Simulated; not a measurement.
A rate constant, worked out

An elementary step of CH$_{6}$Si, closed shell (CH₆Si ([CH3][SiH3]) → CH₄Si ([CH3][SiH]) + H₂; Si–H, Si–H broken or loosened, H–H formed or tightened). The start structure is the reactant molecule, and the electronic barrier above it is 2.774 eV by CCSD(T) at an estimated basis limit (MP2 extrapolated from triple and quadruple zeta, plus CCSD(T) − MP2 in triple zeta). Basis: def2-TZVPP and def2-QZVPP; cores frozen in the correlated methods. Extrapolation: Hartree–Fock as exp(−7.88 √X), correlation as X^−2.97. Harmonic wavenumbers at PBE0-D4/def2-TZVP, in cm⁻¹:

Start: 199, 515, 515, 707, 880, 880, 936, 952, 952, 1279, 1452, 1452, 2219, 2220, 2220, 3054, 3140, 3140.

Saddle: 1043i, 148, 499, 602, 679, 749, 849, 918, 1048, 1276, 1448, 1466, 1658, 2111, 2199, 3058, 3134, 3157.

Problem. Work out the transition-state-theory rate constant at 700 K from these numbers alone (harmonic vibrations; rotation, path degeneracy and anharmonicity left out), and the Wigner tunnelling factor. Use 1 cm⁻¹ = 1.2398 × 10⁻⁴ eV and k_B = 8.617 × 10⁻⁵ eV/K.

Solution. Zero-point energies, half the sums: start 26712/2 cm⁻¹ = 1.6559 eV; saddle, real modes only, 24999/2 cm⁻¹ = 1.5497 eV.
Barrier with zero-point energy: 2.774 + 1.5497 − 1.6559 = 2.6678 eV.
k_BT = 0.06032 eV, so the barrier is 44.23 k_BT.
Vibrational partition functions from the zero-point level, ln q = −Σ ln(1 − exp(−hν/k_BT)): start 3.246, saddle 3.372.
k = (k_BT/h) exp(ln q‡ − ln q) exp(−E0/k_BT), with log₁₀(k_BT/h in s⁻¹) = 13.16: log₁₀ k = 13.16 + (0.126 − 44.23)/2.3026 = -5.99, so k ≈ 1 × 10^(-6) s⁻¹.
Wigner factor: 1 + (hν‡/k_BT)²/24 = 1 + (2.14)²/24 = 1.19. A change of 1 kcal/mol (0.043 eV) in the barrier would change k by a factor of 2.1 at this temperature.

T1 diagnostic: at most 0.013. The restricted Hartree–Fock reference is unstable towards an unrestricted one at one or more of these structures.

Losses and insertions of silylenes and their heavier kin drive the gas-phase chemistry of silicon and germanium vapour deposition.

Labels in which every atom is bracketed show which atoms are joined, not bond orders.

For scale, one of the runs: CCSD(T)/def2-TZVPP, 157 basis functions, launched by `dft run in.yaml --threads 2 --pin off --events-out ev --progress --plain --max-ram 4352MiB`. Hardware: 2 CPU threads of an Intel Xeon 6975P-C, shared host. Wall time 5.5 s; peak host memory 1.2 GiB.
